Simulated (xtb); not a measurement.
**C3H3NO (SMILES O=C1CC=N1): GFN2-xTB**

What is the vertical singlet–triplet gap of C3H3NO at GFN2-xTB? 

Program for the calculation: xtb 6.7.1.

1 further run of the same task is left out (set aside as unsound or not needed).

### 1 The structure to begin with

C3H3NO: 8 atoms, total charge 0, spin state singlet. As SMILES, `O=C1CC=N1`. Geometry: relaxed at GFN2-xTB.

Bond lengths: O1–C2 1.183 Å, C2–C3 1.546 Å, C3–C4 1.499 Å, C2–N5 1.446 Å, C4–N5 1.287 Å, C3–H6 1.089 Å, C3–H7 1.089 Å, C4–H8 1.077 Å. Some angles: O1–C2–C3 136.5°, O1–C2–N5 132.8°, C3–C2–N5 90.7°, C2–C3–C4 79.4°, C3–C4–N5 99.4°, C2–N5–C4 90.5°, C2–C3–H6 116.0°, C2–C3–H7 115.7°, C4–C3–H6 116.9°, C4–C3–H7 116.6°. A long bond or contact: C2–C4 1.945 Å.

### 2 Energy and forces at GFN2-xTB

Input file geom.xyz:

```xyz
8
C3H3NO
O     -1.31069000     1.75590000    -0.45210000
C     -0.74940000     0.72656000    -0.29562000
C      0.57492000     0.25893000     0.35081000
C      0.03103000    -1.04824000    -0.14243000
N     -1.06816000    -0.63392000    -0.66854000
H      1.48909000     0.62086000    -0.11730000
H      0.64223000     0.38203000     1.43085000
H      0.39098000    -2.06212000    -0.10567000
```

Command:

```
$ xtb geom.xyz --gfn 2 --json --grad -u 0 --parallel 1 > run.log
```

The log of the run:

```text
* xtb version 6.7.1
[...]
          :  # basis functions                  23          :
[...]
          :  # electrons                        26          :
[...]
          :  Hamiltonian                  GFN2-xTB          :
[...]
          :  net charge                          0          :
          :  unpaired electrons                  0          :
[...]
   *** convergence criteria satisfied after 11 iterations ***
[...]
         ::                     SUMMARY                     ::
         :::::::::::::::::::::::::::::::::::::::::::::::::::::
         :: total energy             -14.860364450900 Eh    ::
         :: gradient norm              0.000604065537 Eh/a0 ::
         :: HOMO-LUMO gap              2.260400542938 eV    ::
         ::.................................................::
         :: SCC energy               -15.036136739493 Eh    ::
         :: -> isotropic ES            0.030195357855 Eh    ::
         :: -> anisotropic ES          0.002148499040 Eh    ::
         :: -> anisotropic XC          0.011081508644 Eh    ::
         :: -> dispersion             -0.003720964781 Eh    ::
         :: repulsion energy           0.175772288594 Eh    ::
         :: add. restraining           0.000000000000 Eh    ::
         :: total charge              -0.000000000000 e     ::
         :::::::::::::::::::::::::::::::::::::::::::::::::::::
[...]
        13        2.0000           -0.4020024             -10.9390 (HOMO)
        14                         -0.3189342              -8.6786 (LUMO)
[...]
     #   Z          covCN         q      C6AA      α(0)
     1   8 O        0.856    -0.289    19.593     5.935
     2   6 C        3.339     0.318    19.643     7.011
     3   6 C        3.944    -0.106    22.441     6.732
     4   6 C        3.417     0.106    21.759     7.155
     5   7 N        1.963    -0.244    27.191     7.733
     6   1 H        0.925     0.074     2.047     2.237
     7   1 H        0.925     0.074     2.044     2.236
     8   1 H        0.926     0.067     2.115     2.274
[...]
molecular dipole:
                 x           y           z       tot (Debye)
 q only:        0.996      -0.615       0.449
   full:        1.422      -0.705       0.665       4.373
molecular quadrupole (traceless):
[...]
          | TOTAL ENERGY              -14.860364450900 Eh   |
          | GRADIENT NORM               0.000604065537 Eh/α |
          | HOMO-LUMO GAP               2.260400542938 eV   |
           -------------------------------------------------
[...]
```

Standard error:

```text
normal termination of xtb
```

It took 0.029 s on 1 thread of Intel Xeon Platinum 8375C at 2.90GHz (Ice Lake), shared host.

### 3 The triplet: energy and one-electron properties at GFN2-xTB

Input file geo.gen:

```
8 C
 O C N H
   1  1     -1.31069000      1.75590000     -0.45210000
   2  2     -0.74940000      0.72656000     -0.29562000
   3  2      0.57492000      0.25893000      0.35081000
   4  2      0.03103000     -1.04824000     -0.14243000
   5  3     -1.06816000     -0.63392000     -0.66854000
   6  4      1.48909000      0.62086000     -0.11730000
   7  4      0.64223000      0.38203000      1.43085000
   8  4      0.39098000     -2.06212000     -0.10567000
```

Command:

```
$ xtb geo.gen --norestart --lmo --uhf 2 --parallel 1 > out.txt 2> xtb.err
```

The log of the run:

```text
* xtb version 6.7.1
[...]
          :  # basis functions                  23          :
[...]
          :  # electrons                        26          :
[...]
          :  Hamiltonian                  GFN2-xTB          :
[...]
          :  net charge                          0          :
          :  unpaired electrons                  2          :
[...]
   *** convergence criteria satisfied after 12 iterations ***
[...]
         ::                     SUMMARY                     ::
         :::::::::::::::::::::::::::::::::::::::::::::::::::::
         :: total energy             -14.759443727011 Eh    ::
         :: gradient norm              0.155130970599 Eh/a0 ::
         :: HOMO-LUMO gap              1.902965451268 eV    ::
         ::.................................................::
         :: SCC energy               -14.935216015604 Eh    ::
         :: -> isotropic ES            0.023143256569 Eh    ::
         :: -> anisotropic ES          0.001157021345 Eh    ::
         :: -> anisotropic XC          0.004374917060 Eh    ::
         :: -> dispersion             -0.003699186210 Eh    ::
         :: repulsion energy           0.175772288594 Eh    ::
         :: add. restraining           0.000000000000 Eh    ::
         :: total charge              -0.000000000000 e     ::
         :::::::::::::::::::::::::::::::::::::::::::::::::::::
[...]
        14        1.0000           -0.2969236              -8.0797 (HOMO)
        15                         -0.2269909              -6.1767 (LUMO)
[...]
     #   Z          covCN         q      C6AA      α(0)
     1   8 O        0.856    -0.286    19.525     5.924
     2   6 C        3.339     0.275    20.331     7.132
     3   6 C        3.944    -0.062    21.621     6.608
     4   6 C        3.417     0.004    23.696     7.467
     5   7 N        1.963    -0.159    25.204     7.445
     6   1 H        0.925     0.092     1.860     2.133
     7   1 H        0.925     0.092     1.861     2.133
     8   1 H        0.926     0.044     2.396     2.421
[...]
molecular dipole:
                 x           y           z       tot (Debye)
 q only:        0.974      -0.414       0.468
   full:        1.226      -0.512       0.591       3.696
molecular quadrupole (traceless):
[...]
          | TOTAL ENERGY              -14.759443727011 Eh   |
          | GRADIENT NORM               0.155130970599 Eh/α |
          | HOMO-LUMO GAP               1.902965451268 eV   |
           -------------------------------------------------
[...]
```

Standard error:

```text
normal termination of xtb
```

It also wrote xtblmoinfo:

```text
8
 8       -2.4768451343        3.3181701022       -0.8543451809 -0.2856483808E+00
 6       -1.4161607578        1.3729994131       -0.5586408370  0.2751987361E+00
 6        1.0864413436        0.4893067854        0.6629348218 -0.6208905501E-01
 6        0.0586382016       -1.9808865129       -0.2691536919  0.3504375469E-02
 7       -2.0185298573       -1.1979351849       -1.2633575034 -0.1587222242E+00
 1        2.8139722749        1.1732553617       -0.2216648744  0.9192236622E-01
 1        1.2136388090        0.7219320714        2.7039146254  0.9186383249E-01
 1        0.7388451202       -3.8968420361       -0.1996873596  0.4397034972E-01
   14    1.45425661   -0.22699090   -0.29692359  -14.93521669
 3       -2.3589487076        2.6202385426       -0.3683757782
 3       -1.9294050932        2.7375364304       -1.1642601490
 1       -1.1147687435       -1.6902470589       -0.8468809724
 2       -2.2180912495        3.6970171928       -0.6588233709
 1        0.7761193514       -0.7812697887        0.3002977967
 1       -0.0539651513        1.0824987888        0.1336432546
 2       -2.9025542736        3.2660174370       -1.0919549465
 1        2.1524121761        0.9324201941        0.0700500607
 1        1.1227639914        0.6423999667        1.9506174326
 1        0.5250120163       -3.2417392731       -0.2115861624
 3       -2.0467545986       -0.1556753665       -0.6064554453
 3       -1.6223611832       -0.0395207740       -1.3957631588
 2       -2.4718906879       -1.4572579861       -1.5452228785
 1       -0.2633374333       -1.6422722340       -0.3985890746
  0.157616  0.233835  0.000111  0.513148  0.091946  0.001648  0.001695  0.000001
  0.148762  0.373020 -0.000075  0.150843  0.263484  0.031738  0.032225  0.000002
```

Run time: 0.03 s. Hardware: 1 thread of Intel Xeon Platinum 8375C at 2.90GHz (Ice Lake), shared host.

Atomic charges (e):

| atom | Mulliken |
| --- | --- |
| O1 | -0.286 |
| C2 | +0.275 |
| C3 | -0.062 |
| C4 | +0.004 |
| N5 | -0.159 |
| H6 | +0.092 |
| H7 | +0.092 |
| H8 | +0.044 |

### 4 What came out

Level: GFN2-xTB.

```
                                        quantity         value
                           singlet: total energy  -14.86036 Eh
                          singlet: dipole moment        4.37 D
                            singlet: HOMO energy     -10.94 eV
                            singlet: LUMO energy      -8.68 eV
                          singlet: HOMO–LUMO gap       2.26 eV
                      singlet: dispersion energy  -9.77 kJ/mol
               singlet: largest force on an atom    0.020 eV/Å
         singlet: mean polarisability (D4 model)    41.3 bohr³
                           triplet: total energy  -14.75944 Eh
                          triplet: dipole moment        3.70 D
            triplet: HOMO energy (partly filled)      -8.08 eV
                            triplet: LUMO energy      -6.18 eV
                      triplet: dispersion energy  -9.71 kJ/mol
         triplet: mean polarisability (D4 model)    41.3 bohr³
vertical energy of the triplet above the singlet      2.746 eV
```

What this shows: The method runs without spin polarisation, so open shells lack the exchange term that lowers high spin: such gaps come out too high and can have the wrong sign. At this shape the triplet lies 2.75 eV (63 kcal/mol) above the singlet. Mulliken charges (triplet) run from -0.29 on O1 to +0.28 on C2.
